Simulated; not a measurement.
# CH4N2S: the cost of one run

Program: an electronic-structure code, Gaussian basis. Level of theory: PBE0-D4, def2-SVP first, then def2-TZVP. These are calculated values, not measurements.

76 further runs of the same task are left out: 76 set aside as unsound or not needed.

### Step 1. The system as given

The guess: 8 atoms, charge 0, spin multiplicity 1.

Atoms are counted from 1 here; the program's logs count them from 0.

Bond lengths: N2–C3 1.309 Å, N2–H6 1.008 Å, C3–S4 1.759 Å, C3–N5 1.306 Å, S4–H7 1.332 Å, N5–H8 1.007 Å. Angles: C3–N2–H6 125.3°, N2–C3–S4 127.9°, N2–C3–N5 105.7°, S4–C3–N5 126.4°, C3–S4–H7 95.4°, C3–N5–H8 124.5°.

As a file:

```
H    -0.2773   -1.3585    0.7602
N    -0.1799   -0.9939   -0.5313
C     0.0260    0.1213    0.1218
S     0.3445    1.7192   -0.5415
N    -0.0513   -0.1900    1.3877
H    -0.3414   -1.0656   -1.5234
H     0.2768    1.3414   -1.8166
H     0.2027    0.4261    2.1432
```

Distances that are to change: H1–N5 1.35 Å, H1–N2 1.35 Å.

### Step 2. Relaxing the guess with the reacting distances held

Contents of hold/in.yaml:

```yaml
crystal:
  periodic: [false, false, false]
  atoms:
    - {symbol: H, position_ang: [-0.277300, -1.358500, 0.760200]}
    - {symbol: N, position_ang: [-0.179900, -0.993900, -0.531300]}
    - {symbol: C, position_ang: [0.026000, 0.121300, 0.121800]}
    - {symbol: S, position_ang: [0.344500, 1.719200, -0.541500]}
    - {symbol: N, position_ang: [-0.051300, -0.190000, 1.387700]}
    - {symbol: H, position_ang: [-0.341400, -1.065600, -1.523400]}
    - {symbol: H, position_ang: [0.276800, 1.341400, -1.816600]}
    - {symbol: H, position_ang: [0.202700, 0.426100, 2.143200]}
basis:
  gaussian: {orbitals: def2-SVP}
hamiltonian: {xc: pbe0, dispersion: d4}
relax: {f_tol: 0.08, max_steps: 120, escape_saddle: false, constraints: [{distance: [0, 4]}, {distance: [0, 1]}]}
```

Run with:

```
dft run in.yaml --threads 2 --pin off --events-out ev --progress --plain --max-ram 4352MiB
```

**Question.** How long does this run take on 2 threads of Arm Neoverse V2, shared host?

About 13 s.
